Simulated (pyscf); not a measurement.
Single points on ωB97X-D3(BJ)/def2-SVP structures (PySCF, gas phase).

Problem. HN=SiH₂ + NH₃ → H₂N–NH₂ + SiH₂ [singlet]
Surface: singlet. Broken: N–Si, H–N. Formed: N–N, H–N. Give ΔE‡ and ΔE from ωB97M-D3(BJ)/def2-TZVP, relative to the separated reactants.

Solution. ΔE‡ = 64.8 kcal/mol, ΔE = +53.8 kcal/mol. Zero-point energy shifts the barrier by +0.3 kcal/mol. It is a concerted two-bond exchange, with an imaginary mode of 1090i cm⁻¹. On the product side the descent ends in an adduct with a N–Si contact, 36.5 kcal/mol under the separated species and 48.1 kcal/mol under the saddle at ωB97X-D3(BJ)/def2-TZVP. What is counted as broken (N–Si) persists as a longer contact in the product adduct; parting that adduct is a step of its own. The reactants can also bind first as a dative adduct at HN=SiH₂; routes from it to H₂N–NH₂ + SiH₂ were not searched. The same reactants have a lower exit, to H₂N–SiH₂–NH₂ (barrier -15.5 kcal/mol at ωB97M-D3(BJ)/def2-TZVP, against +64.8 kcal/mol here; the negative sign means a saddle under the separated reactants, reached from a bound adduct). HN=SiH₂ lies 18.2 kcal/mol over its isomer H₂N–SiH: [singlet] (electronic energy, ωB97M-D3(BJ)/def2-TZVP). One saddle was located; it need not be the lowest between these sides. One closed-shell reference is unstable to symmetry breaking; treat the single-reference values with care.
